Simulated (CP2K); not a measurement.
# [CF2]+ (SMILES F[C+]F): UPBE/TZV2P-MOLOPT-PBE-GTH (core potential)

What is the vertical doublet–quartet gap of [CF2]+ at UPBE/TZV2P-MOLOPT-PBE-GTH (core potential)? 

The results are computed with CP2K 2026.2.

1 further run of the same task is left out (set aside as unsound or not needed).

## (1) The system as given

The species is [CF2]+ (3 atoms), meant as a doublet with charge +1. SMILES: `F[C+]F`. The shape is that of a PBE0-D4/def2-TZVP optimisation.

Bond lengths: F1–C2 1.214 Å, C2–F3 1.214 Å. Angles: F1–C2–F3 124.6°.

## (2) The energy at UPBE/TZV2P-MOLOPT-PBE-GTH (core potential)

File qs.inp:

```
&force_eval
    method QUICKSTEP
    &dft
        basis_set_file_name BASIS_MOLOPT_UZH
        potential_file_name POTENTIAL_UZH
        charge 1
        multiplicity 2
        uks T
        &qs
            method GPW
            eps_default 1.0E-10
        &end qs
        # real-space grids
        &mgrid
            cutoff 400
            rel_cutoff 50
            ngrids 4
        &end mgrid
        &poisson
            periodic NONE
            poisson_solver MULTIPOLE
        &end poisson
        &scf
            scf_guess ATOMIC
            eps_scf 1.0E-05
            max_scf 40
            &ot
                minimizer DIIS
                preconditioner FULL_ALL
            &end ot
            &outer_scf
                eps_scf 1.0E-05
                max_scf 2
            &end outer_scf
        &end scf
        # functional
        &xc
            &xc_functional PBE
            &end xc_functional
        &end xc
        &print
            &moments
                periodic F
                reference COM
                max_moment 1
            &end moments
            &mo_cubes
                nlumo 2
                nhomo -1
                write_cube F
            &end mo_cubes
            &hirshfeld OFF
            &end hirshfeld
        &end print
    &end dft
    # atoms, cell and kinds
    &subsys
        &cell
            abc 8 8.7 7.8
            periodic NONE
        &end cell
        &coord
            F      0.379110     0.972980     0.316190
            C      0.275710    -0.221360     0.127270
            F     -0.654830    -0.751620    -0.443470
        &end coord
        &topology
            &center_coordinates
            &end center_coordinates
        &end topology
        &kind F
            basis_set TZV2P-MOLOPT-PBE-GTH-q7
            potential GTH-PBE-q7
        &end kind
        &kind C
            basis_set TZV2P-MOLOPT-PBE-GTH-q4
            potential GTH-PBE-q4
        &end kind
    &end subsys
&end force_eval

&global
    project qs
    run_type ENERGY
    print_level MEDIUM
&end global
```

Run with:

```sh
$ OMP_NUM_THREADS=1 cp2k.psmp -i qs.inp > qs.out 2>&1
```

Output:

```text
CP2K| version string:                                       CP2K version 2026.2
[...]
 GLOBAL| Method name                                                        CP2K
[...]
 GLOBAL| Run type                                                         ENERGY
[...]
 DFT| Spin unrestricted (spin-polarized) Kohn-Sham calculation               UKS
 DFT| Multiplicity                                                             2
[...]
 DFT| Charge                                                                   1
[...]
 FUNCTIONAL| PBE:
 QS| Method:                                                                 GPW
[...]
 QS| Density cutoff [a.u.]:                                                200.0
[...]
 QS| Relative density cutoff [a.u.]:                                        25.0
[...]
                             - Atoms:                                          3
[...]
                             - Spherical basis functions:                     87
[...]
 Number of electrons:                                                          9
[...]
     1 OT DIIS     0.15E+00    2.7     0.12631765       -51.4148235195 -5.14E+01
[...]
    20 OT DIIS     0.15E+00    4.6     0.00000855       -53.6730016739 -1.11E-07
  *** SCF run converged in    20 steps ***
[...]
  Overlap energy of the core charge distribution:               0.00000026019474
  Self energy of the core charge distribution:               -142.03827519176241
  Core Hamiltonian energy:                                     39.81139601374883
  Hartree energy:                                              59.19455261515507
  Exchange-correlation energy:                                -10.64067537122654
  Total energy:                                               -53.67300167389029
[...]
                     Mulliken Population Analysis
 #  Atom  Element  Kind  Atomic population (alpha,beta) Net charge  Spin moment
       1     F        1         3.542476     3.471487    -0.013963     0.070989
       2     C        2         1.915016     1.056661     1.028323     0.858356
       3     F        1         3.542508     3.471853    -0.014361     0.070655
 # Total charge and spin        9.000000     8.000000     1.000000     1.000000
[...]
  Dipole moment [Debye]
    X=  0.6670895E+00 Y= -0.5370230E+00 Z=  0.3077305E+00  Total=      0.9100001
[...]
 WARNING : did not converge in ot_eigensolver
 number of iterations          299  exceeded maximum
 current gradient / target gradient   6.4146392409612473E-005  /    1.0000000000000001E-005
[...]
 HOMO - LUMO gap [eV] :    6.879915
 ENERGY| Total FORCE_EVAL ( QS ) energy [hartree]            -53.673001673890290
[...]
```

It took 92 s on 1 thread of Intel Xeon at 2.70GHz, shared host; peak memory 0.66 GiB.

## (3) The quartet at the same level

File calc.inp:

```
&FORCE_EVAL
    METHOD Quickstep
    &DFT
        BASIS_SET_FILE_NAME BASIS_MOLOPT_UZH
        POTENTIAL_FILE_NAME POTENTIAL_UZH
        CHARGE 1
        MULTIPLICITY 4
        UKS T
        &QS
            METHOD GPW
            EPS_DEFAULT 1.0E-10
        &END
        &MGRID
            CUTOFF 400
            REL_CUTOFF 50
            NGRIDS 4
        &END
        &POISSON
            PERIODIC NONE
            POISSON_SOLVER MULTIPOLE
        &END
        &SCF
            SCF_GUESS ATOMIC
            EPS_SCF 1.0E-05
            MAX_SCF 40
            &OT ON
                MINIMIZER DIIS
                PRECONDITIONER FULL_ALL
            &END
            &OUTER_SCF
                EPS_SCF 1.0E-05
                MAX_SCF 2
            &END
        &END
        &XC
            &XC_FUNCTIONAL PBE
            &END
        &END
        &PRINT
            &MOMENTS
                PERIODIC F
                REFERENCE COM
                MAX_MOMENT 1
            &END
            &MO_CUBES
                NLUMO 2
                NHOMO -1
                WRITE_CUBE F
            &END
            &HIRSHFELD OFF
            &END
        &END
    &END
    &SUBSYS
        &CELL
            ABC [angstrom] 8 8.7 7.8
            PERIODIC NONE
        &END
        &COORD
            F      0.379110     0.972980     0.316190
            C      0.275710    -0.221360     0.127270
            F     -0.654830    -0.751620    -0.443470
        &END
        &TOPOLOGY
            &CENTER_COORDINATES
            &END
        &END
        &KIND F
            BASIS_SET TZV2P-MOLOPT-PBE-GTH-q7
            POTENTIAL GTH-PBE-q7
        &END
        &KIND C
            BASIS_SET TZV2P-MOLOPT-PBE-GTH-q4
            POTENTIAL GTH-PBE-q4
        &END
    &END
&END
&GLOBAL
    PROJECT_NAME calc
    RUN_TYPE ENERGY
    PRINT_LEVEL MEDIUM
&END
```

Run with:

```sh
$ OMP_NUM_THREADS=1 cp2k.psmp -i calc.inp > calc.out 2>&1
```

Output, cut to the lines that bear on the results:

```text
CP2K| version string:                                       CP2K version 2026.2
[...]
 GLOBAL| Method name                                                        CP2K
[...]
 GLOBAL| Run type                                                         ENERGY
[...]
 DFT| Spin unrestricted (spin-polarized) Kohn-Sham calculation               UKS
 DFT| Multiplicity                                                             4
[...]
 DFT| Charge                                                                   1
[...]
 FUNCTIONAL| PBE:
 QS| Method:                                                                 GPW
[...]
 QS| Density cutoff [a.u.]:                                                200.0
[...]
 QS| Relative density cutoff [a.u.]:                                        25.0
[...]
                             - Atoms:                                          3
[...]
                             - Spherical basis functions:                     87
[...]
 Number of electrons:                                                         10
[...]
     1 OT DIIS     0.15E+00    3.2     0.11011549       -51.4865746358 -5.15E+01
[...]
    16 OT DIIS     0.15E+00    2.3     0.00000791       -53.3826369435 -3.27E-07
  *** SCF run converged in    16 steps ***
[...]
  Overlap energy of the core charge distribution:               0.00000026019474
  Self energy of the core charge distribution:               -142.03827519176241
  Core Hamiltonian energy:                                     40.22940464651382
  Hartree energy:                                              59.10541092943887
  Exchange-correlation energy:                                -10.67917758783799
  Total energy:                                               -53.38263694345296
[...]
                     Mulliken Population Analysis
 #  Atom  Element  Kind  Atomic population (alpha,beta) Net charge  Spin moment
       1     F        1         3.747691     3.130402     0.121907     0.617289
       2     C        2         2.504590     0.739267     0.756143     1.765323
       3     F        1         3.747719     3.130331     0.121950     0.617388
 # Total charge and spin       10.000000     7.000000     1.000000     3.000000
[...]
  Dipole moment [Debye]
    X=  0.5191101E-01 Y= -0.4645620E-01 Z=  0.2372101E-01  Total=      0.0735909
[...]
 HOMO - LUMO gap [eV] :    0.649754
 ENERGY| Total FORCE_EVAL ( QS ) energy [hartree]            -53.382636943452958
[...]
```

It took 6.5 min on 1 thread of Intel Xeon at 2.70GHz, shared host; peak memory 0.66 GiB.

## (4) Outcome

At UPBE/TZV2P-MOLOPT-PBE-GTH (core potential):

```
                                        quantity         value
                           doublet: total energy  -53.67300 Eh
     doublet: HOMO energy (highest over α and β)     -17.14 eV
      doublet: LUMO energy (lowest over α and β)     -13.98 eV
                                   doublet: ⟨S²⟩         0.753
                           quartet: total energy  -53.38264 Eh
     quartet: HOMO energy (highest over α and β)     -12.94 eV
                                   quartet: ⟨S²⟩         3.755
vertical energy of the quartet above the doublet      7.901 eV
```

At this shape the quartet lies 7.90 eV (182 kcal/mol) above the doublet.
